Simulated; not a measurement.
Results of G0W0@PBEsol (plane waves, hard PAW, contour deformation) for trigonal Te.

The same calculation (at the measured cell, 33.766 Å³/atom) with different numerical settings; throughout: k mesh 3×3×2:

| run | response cutoff (eV) | empty bands | quasiparticle gap on the mesh (eV) | quasiparticle gap at Γ (eV) | rough time |
|---|---|---|---|---|---|
| 1 | 100 | 423 | 0.388 | 2.113 | 4 core-min |
| 2 | 150 | 776 | 0.401 | 2.100 | 10 core-min |
| 3 | 200 | 1195 | 0.409 | 2.097 | 30 core-min |
| 4 | 250 | 1670 | 0.406 | 2.086 | 100 core-min |

In the column quasiparticle gap at Γ (eV) the first row differs from the last by +0.027 and the next to last by +0.011.

The last row is no converged limit: other settings stay fixed.

Spin–orbit coupling is not included.

The program is an electronic-structure code.
